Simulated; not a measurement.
Compare A (`C=C1OC1=N`) with its isomer B (`c1cnoc1`).

Computed with an electronic-structure code on PBE0-D4/def2-TZVP structures; ΔE is electronic, products minus reactants. CCSD(T)/CBS adds triple-zeta CCSD(T) − MP2 to the extrapolated MP2 energy (def2 sets, frozen cores). DFT in def2-TZVPP. B3LYP here is the variant with VWN-RPA as its local correlation; programs differ in this. One conformer a species, not always the lowest.

A:

Z-matrix (Å, degrees):
```
C
C 1 1.310
H 1 1.081 2 119.6
H 1 1.082 2 120.9 3 180.0
O 2 1.406 1 138.0 3 -180.0
C 2 1.401 1 163.2 3 0.0
N 6 1.238 2 164.7 1 0.0
H 7 1.016 6 111.2 2 -0.0
```

B:

```xyz
8

C    -0.3080   -0.3743    0.6117
C    -0.5674   -0.5161   -0.7726
N     0.1546    0.2958   -1.4906
O     0.9177    1.0032   -0.5957
C     0.6330    0.5960    0.6409
H    -0.7475   -0.9041    1.4393
H    -1.2564   -1.1832   -1.2700
H     1.1740    1.0826    1.4371
```

(1) Which isomer does CCSD(T)/CBS put lower? Give the gap. (Best estimate.)

(2) Give E(B) − E(A) in kJ/mol with ωB97M-V, HF/def2-TZVPP, CCSD(T)/def2-SVP, B3LYP, PBE-D4, BLYP-D4, PBE0-D4. (Best estimate.)

(3) Does the order hold for the free energy at 298.15 K (harmonic terms from PBE0-D4)? (Estimate.)

Largest T1 diagnostic: 0.016.

Results:

(1) The program gave: B, by 108.4 kJ/mol.

(2) Computed: ωB97M-V -103.0, HF/def2-TZVPP -93.3, CCSD(T)/def2-SVP -113.8, B3LYP -93.6, PBE-D4 -95.6, BLYP-D4 -89.5, PBE0-D4 -104.0. None reverses the order clearly.

(3) The program gave: Yes: G(B) − G(A) = -97.3 kJ/mol, for one conformer each.

From PBE to PBE0 (25 % exact exchange), in def2-TZVPP and without D4, E(B) − E(A) moves by −8.9 kJ/mol. In def2-TZVPP, CCSD(T) changes the Hartree–Fock value by −13.9 kJ/mol (the triples alone add −3.9 kJ/mol) and MP2 changes it by −21.8 kJ/mol.

Wall-clock times of runs on species here (8 atoms): BLYP-D4/def2-TZVPP single point (2 runs), 1 to 1.9 s each; PBE0-D4/def2-TZVPP single point (2 runs), 1.2 to 2.6 s each; CCSD(T)/def2-SVP single point (2 runs), 1.8 to 3.8 s each; wB97M-V/def2-TZVPP single point (2 runs), 4.5 to 9 s each; PBE0-D4/def2-TZVP relaxation (2 runs), 10 to 29 s each; PBE0-D4/def2-TZVP vibrational analysis (2 runs), 50 to 96 s each. They ran on 2 to 4 threads of Arm Neoverse V2. The hosts were shared with other jobs. The program was a development build.
